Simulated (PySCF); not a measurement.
Does the answer move with the share of exact exchange?

Species: C₃H₇P.
InChI=1S/C3H7P/c1-3-4-2/h3-4H,1H2,2H3

Torsions of this conformer, `[CH2:1]=[CH:2][PH:3][CH3:4]`: C1–C2–P3–C4 118°.

PySCF, pcSseg-2 basis, density fitting, gas phase, PBE0-D3(BJ)/def2-SVP geometry. One functional is left out:

```csv
functional,exact exchange (%),HOMO energy (eV),LUMO energy (eV),dipole moment (D)
B97-D,0,-5.52,-1.22,1.168
BLYP,0,-5.43,-1.20,1.117
BP86,0,-5.65,-1.40,1.187
LDA,0,-5.66,-1.54,1.231
OPBE,0,-5.54,-1.22,1.251
PBE,0,-5.56,-1.33,1.193
B3LYP,20,-6.43,-0.60,1.147
PBE0,25,-6.61,-0.38,1.224
```

**Question.** Predict the row of mPW1PW91 (25 % exact exchange) by straight lines through the other rows, and check it.

**Answer.** 
| property | line | computed | computed − line | PBE0 (25 %), for comparison |
| --- | --- | --- | --- | --- |
| HOMO energy (eV) | -6.62 | -6.63 | -0.01 | -6.61 |
| LUMO energy (eV) | -0.40 | -0.38 | +0.02 | -0.38 |
| dipole moment (D) | 1.190 | 1.211 | +0.021 | 1.224 |

**Question.** Which of these properties follows the share of exact exchange most closely, and which least?

**Answer.** Most closely the HOMO energy, least the dipole moment; the correlations over the tabulated rows are HOMO energy -0.987, LUMO energy 0.960, dipole moment 0.000. The HOMO energy moves by -0.426 eV for every 10 %. Functionals with the same share still differ in their other parts: at 0 % BLYP and LDA differ by 0.23 eV in it.

Timing: 9 timed runs behind this (inputs of 11 atoms) needed 14 to 21 s of wall time each (median 20 s), on one thread of Intel Xeon 6975P-C. Of these: PBE0/pcSseg-2 NMR shielding, 14 s; mPW1PW91/pcSseg-2 NMR shielding, 14 s; LDA/pcSseg-2 NMR shielding, 17 s; BLYP/pcSseg-2 NMR shielding, 20 s; PBE/pcSseg-2 NMR shielding, 20 s; B97-D/pcSseg-2 NMR shielding, 21 s. This isn't a like-for-like benchmark. The hosts were shared with other jobs, which can slow a run.
